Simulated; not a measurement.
Reaction (substitution at a C–C bond): `C=C(C)CS` + H–F → `FCS` + `C=CC`

Gas-phase electronic energies from the program, PBE0-D4/def2-TZVP geometries. CBS: MP2 limit from def2 TZ/QZ plus the TZ coupled-cluster correction, frozen cores. This one scheme is used for every species. DFT in def2-TZVPP. One conformer a species, not always the lowest.

```tsv
level	ΔE (kJ/mol)	difference from CCSD(T)/CBS
r2SCAN-D4	50.9	-16.0
PBE0-D4	58.7	-8.2
ωB97X-V	50.0	-16.9
B2PLYP	49.7	-17.2
r2SCAN	48.2	-18.7
PBE0	50.5	-16.4
HF/def2-TZVPP	33.6	-33.3
CCSD(T)/def2-TZVPP	63.3	-3.6
SCS-MP2/def2-QZVPP	67.2	0.3
CCSD/CBS(def2)	63.3	-3.6
CCSD(T)/CBS	66.9	0
```

Largest T1 diagnostic among the species: 0.011.

The D4 term adds +14.5 kJ/mol with B3LYP and +8.2 kJ/mol with PBE0; it sums over pairs of atoms, weighted by their polarisabilities, and B3LYP, whose exchange is more repulsive, gets the larger term. From PBE to PBE0 (25 % exact exchange), in def2-TZVPP and without D4, ΔE moves by +6.6 kJ/mol. In def2-TZVPP, CCSD(T) changes the Hartree–Fock value by +29.7 kJ/mol (the triples alone add +3.6 kJ/mol) and MP2 changes it by +43.9 kJ/mol.

B3LYP here is the variant with VWN-RPA as its local correlation; programs differ in this.

CCSD(T)/CBS has its own doubt, a few kJ/mol and more with outer-core shells, so smaller differences from it don't rank the levels.

Wall-clock times of runs on species here (2 to 9 atoms): CCSD(T)/def2-QZVPP single point, 0.75 s; PBE0-D4/def2-TZVP vibrational analysis (3 runs), 1.2 to 38 s each. They ran on 2 threads of Arm Neoverse V1 (where recorded). Some hosts were shared with other jobs. The program was a development build.
